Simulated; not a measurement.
# F: stress in a strained cell

Aim: deform F (xy engineering shear strain of -4 %) and compute stress, forces and field gradients with LAPW, PAW and all-electron datasets made for the crystal.

Computed with an electronic-structure code (DFT PBE, scalar-relativistic, unless a step's input says otherwise).

### Step 1. The system as given

It takes space group Im-3m (No. 229, cubic). Conventional cell: a = 2.722 Å, b = 2.722 Å, c = 2.722 Å, α = 90.00°, β = 90.00°, γ = 90.00°. F (site symmetry m-3m) is surrounded by 8 F at 2.36 Å.

Structure file:

```cif
data_structure
_symmetry_space_group_name_H-M 'Im-3m'
_symmetry_Int_Tables_number 229
_cell_length_a 2.7216
_cell_length_b 2.7216
_cell_length_c 2.7216
_cell_angle_alpha 90.000
_cell_angle_beta 90.000
_cell_angle_gamma 90.000
_cell_volume 20.16
loop_
_atom_site_label
_atom_site_type_symbol
_atom_site_symmetry_multiplicity
_atom_site_Wyckoff_symbol
_atom_site_fract_x
_atom_site_fract_y
_atom_site_fract_z
_atom_site_occupancy
F1 F 2 a 0.00000 0.00000 0.00000 1
```

The file gives the conventional cell by its symmetry; the runs use the cell typed in the input.

### Step 2. The deformed structure

Space group Im-3m before, Fmmm after.

### Step 3. LAPW, all electrons

input.yaml reads:

```yaml
crystal:
  lattice:
    - [-1.3880294107, 1.3880294107, 1.3608131478]
    - [1.3880294107, -1.3880294107, 1.3608131478]
    - [1.3335968848, 1.3335968848, -1.3608131478]
  atoms:
    - { symbol: F, position: [0.0, 0.0, 0.0] }
kpoints:
  mp_grid: { grid: [18, 18, 18] }
scf:
  occupations: { method: fermi_dirac, width: 0.05 }
hamiltonian:
  xc: pbe
  pseudopotentials: { kind: all_electron, lapw: { basis_error: 0.0005 } }
output:
  forces: true
  stress: true
  eigenvalues: true
```

The run is started by

```sh
$ dft run input.yaml --threads 1 --pin off --max-ram 2048MiB --backend cpu --events-out ev --progress --plain --runs-dir out
```

Standard output, cut to the lines that bear on the results:

```text
LAPW: plane waves up to 8.721 Å⁻¹, error target 5.0e-4 eV per atom; small_component_spin mean_spin; F in spheres of 1.163 Å, 7 of its electrons in bands, Dirac shells []
[...]
Pseudopotentials: kind: all_electron
Pseudopotential: F, LAPW, valence charge 7, Koelling and Harmon's equation, gaussian nucleus
Functional definition: PBE
[...]
Crystal: 1 atoms, lattice volume = 10.076 Å³
Basis set: ecut = 289.8021136065293 eV, 127 PW (Γ), exchange–correlation at level 2
Bands: 8, of which v1, the nominal top of the filled ones, is band 4 counted from 1 (3 counted from 0)
Symmetry: 8 space group operations
Space group: Fmmm (ITA 69), of the structure as read, at distance tolerance 2.2e-5 Å
k-points: 865 of 5832
[...]
SCF iter   1: F=—  HF=-2715.003038 eV  |F-HF|=—  |Δ(HF+E_count)|=         —  Δρ=5.48e-3  dr2=1.95e-3  ethr=2.83e-5  ⟨swp⟩=4.2  Hψ=58323  notcnv=0
[...]
the basis was enlarged: its passes take 2.5 MiB over the memory plan, 1 of 1 planned eigensolver slots
[...]
SCF iter   5: F=-2714.998380 eV  HF=-2714.998380 eV  |F-HF|=1.28e-8  |Δ(HF+E_count)|=   6.57e-8  Δρ=3.69e-6  dr2=7.31e-10  ethr=2.76e-10  ⟨swp⟩=3.0  Hψ=20619  notcnv=0
[...]
SCF converged after 5 iterations
Free energy (F): -2714.998380 eV
[...]
E sigma→0 (E₀):  -2714.986676 eV
Entropy (-TS):   -0.023408 eV (-23.408 meV/atom)
Fermi energy:    -0.857795 eV
[...]
--- Forces (eV/Å), atoms counted from 1 ---
  atom   1  F      0.00000000     0.00000000    -0.00000000
[...]
--- Stress (GPa, compression-positive) ---
       -0.196703      -4.624850       0.000000
       -4.624850      -0.196703      -0.000000
        0.000000      -0.000000      -0.281636
  P = ⅓ Tr σ = -0.2250 GPa (-2.250 kbar)
--- Band table (eV; the first three rows and the last of 865) ---
  k-point 0: bands = ["-22.6325", "-0.4768", "-0.4170", "-0.3639", "12.8649", "35.1573", "35.2475", "35.8162"]
[...]
```

Run time: 14 s. Hardware: 1 thread of Intel Xeon 6975P-C (Granite Rapids), shared host; peak memory 0.53 GiB.

Result: pressure -0.23 GPa; no gap.

### Step 4. PAW with frozen cores

Edit input.yaml of step 3 so:

```diff
@@ -13,3 +13,3 @@
   xc: pbe
-  pseudopotentials: { kind: all_electron, lapw: { basis_error: 0.0005 } }
+  pseudopotentials: { kind: paw }
 output:
@@ -18 +18,2 @@
   eigenvalues: true
+  efg: { contact_densities: true }
```

The run is started by

```sh
$ dft run input.yaml --threads 1 --pin off --max-ram 2048MiB --backend cpu --events-out ev --progress --plain --runs-dir out
```

Standard output, cut to the lines that bear on the results:

```text
[...]
Pseudopotentials: kind: paw
Pseudopotential: F, paw, valence charge 7, recommended cutoff 420 eV (normal)
[... 1 set-up line as earlier in the session ...]
[...]
Crystal: 1 atoms, lattice volume = 10.076 Å³
Basis set: ecut = 420 eV, 201 PW (Γ), exchange–correlation on 32×32×32 points (8 copies of the dense FFT grid, shifted against one another)
Bands: 8, of which v1, the nominal top of the filled ones, is band 4 counted from 1 (3 counted from 0)
[... 2 set-up lines as earlier in the session ...]
k-points: 865 of 5832
[...]
SCF iter   1: F=—  HF=-804.575239 eV  |F-HF|=—  |Δ(HF+E_count)|=         —  Δρ=3.93e-3  dr2=1.15e-3  ethr=1.77e-3  ⟨swp⟩=5.2  Hψ=47785  notcnv=0
[...]
SCF iter   6: F=-804.575101 eV  HF=-804.575101 eV  |F-HF|=3.23e-9  |Δ(HF+E_count)|=  5.06e-10  Δρ=9.04e-6  dr2=4.15e-9  ethr=5.11e-10  ⟨swp⟩=1.1  Hψ=20501  notcnv=0
[...]
SCF converged after 6 iterations
Free energy (F): -804.575101 eV
[...]
E sigma→0 (E₀):  -804.563394 eV
Entropy (-TS):   -0.023414 eV (-23.414 meV/atom)
Fermi energy:    -0.891534 eV
[...]
--- Forces (eV/Å), atoms counted from 1 ---
  atom   1  F      0.00000000     0.00000000     0.00000000
[...]
--- Stress (GPa, compression-positive) ---
       -0.137440      -4.595917      -0.000000
       -4.595917      -0.137440       0.000000
        0.000000       0.000000      -0.223897
  P = ⅓ Tr σ = -0.1663 GPa (-1.663 kbar)
--- PAW observables at the nuclei: V_zz in 10²¹ V/m², potentials from the cell's mean, atoms counted from 1 ---
  atom   1  F  V_zz =    -4.749098   η = 0.9106   by run symmetry: allowed
            electrostatic potential = -731.164912 V   contact ρ = 3136.460721 e/Å³
--- Band table (eV; the first three rows and the last of 865) ---
  k-point 0: bands = ["-22.6662", "-0.5108", "-0.4515", "-0.3988", "12.8547", "35.1911", "35.2860", "35.8534"]
[...]
```

Run time: 2.3 s. Hardware: 1 thread of Intel Xeon 6975P-C (Granite Rapids), shared host; peak memory 0.38 GiB.

In short: pressure -0.17 GPa; no gap; Vzz F -4.75 (η = 0.91) (10²¹ V/m²).

### Step 5. All-electron PAW on datasets made for the crystal

Edit input.yaml of step 4 so:

```diff
@@ -13,3 +13,3 @@
   xc: pbe
-  pseudopotentials: { kind: paw }
+  pseudopotentials: { kind: all_electron, datasets: crystal }
 output:
```

The run is started by

```sh
$ dft run input.yaml --threads 1 --pin off --max-ram 2048MiB --backend cpu --events-out ev --progress --plain --runs-dir out
```

Standard output, cut to the lines that bear on the results:

```text
[...]
[... 1 set-up line as earlier in the session ...]
Pseudopotential: F, paw, valence charge 7, recommended cutoff 300 eV (normal), Koelling and Harmon's equation, gaussian nucleus
[... 1 set-up line as earlier in the session ...]
[...]
Crystal: 1 atoms, lattice volume = 10.076 Å³
Basis set: ecut = 300 eV, 135 PW (Γ), exchange–correlation on 30×30×30 points (8 copies of the dense FFT grid, shifted against one another)
Bands: 8, of which v1, the nominal top of the filled ones, is band 4 counted from 1 (3 counted from 0)
[... 2 set-up lines as earlier in the session ...]
k-points: 865 of 5832
[...]
SCF iter   1: F=—  HF=-2715.008777 eV  |F-HF|=—  |Δ(HF+E_count)|=         —  Δρ=1.82e-2  dr2=1.09e-2  ethr=1.53e-4  ⟨swp⟩=3.5  Hψ=41779  notcnv=0
[...]
In the spheres:  the bands' charges fall short by 9.5e-9 e at most (sound up to 1e-3)
Fermi energy:    -0.857734 eV
[...]
  The terms above E_closure are by the made datasets' own strengths, without shells solved beside the bands.
--- Forces (eV/Å), atoms counted from 1 ---
  atom   1  F      0.00000000     0.00000000     0.00000000
[...]
--- Stress (GPa, compression-positive) ---
       -0.190779      -4.623508       0.000000
       -4.623508      -0.190779      -0.000000
        0.000000      -0.000000      -0.275610
  P = ⅓ Tr σ = -0.2191 GPa (-2.191 kbar)
--- PAW observables at the nuclei: V_zz in 10²¹ V/m², potentials from the cell's mean, atoms counted from 1 ---
  atom   1  F  V_zz =    -4.754289   η = 0.9102   by run symmetry: allowed
            electrostatic potential = -731.184369 V   contact ρ = 3137.489442 e/Å³
--- Band table (eV; the first three rows and the last of 865) ---
  k-point 0: bands = ["-22.6324", "-0.4767", "-0.4169", "-0.3638", "12.8650"]
[...]
```

It took 10 s on 1 thread of Intel Xeon 6975P-C (Granite Rapids), shared host; peak memory 0.5 GiB.

Result: pressure -0.22 GPa; Vzz F -4.75 (η = 0.91) (10²¹ V/m²).

### Step 6. Side by side

Stress (GPa, compression positive):

```
          method     xx     yy     zz    yz    xz     xy
            LAPW  -0.20  -0.20  -0.28  0.00  0.00  -4.62
             PAW  -0.14  -0.14  -0.22  0.00  0.00  -4.60
crystal datasets  -0.19  -0.19  -0.28  0.00  0.00  -4.62
```

| method | pressure (GPa) | Vzz F (10²¹ V/m²) | SCF cycles, all passes | time |
| --- | --- | --- | --- | --- |
| LAPW | -0.23 | – | 5 | 14 s |
| PAW | -0.17 | -4.75 | 6 | 2.3 s |
| crystal datasets | -0.22 | -4.75 | 6 | 10 s |

### Step 7. Summary of results

| quantity | value |
| --- | --- |
| pressure | LAPW -0.23, PAW -0.17, crystal datasets -0.22 GPa |
| largest shear or deviatoric stress (LAPW) | 4.62 GPa |

The largest part of the stress beyond the pressure is 4.62 GPa in size, in the xy component. No run of the undeformed cell stands beside it, so the pressure holds what the given cell had before the change. PAW: stress within 0.06 GPa of LAPW. Crystal datasets: stress within 0.01 GPa of LAPW. F has an odd count of electrons, so a run without spin can force a false metal and spoil its energy.
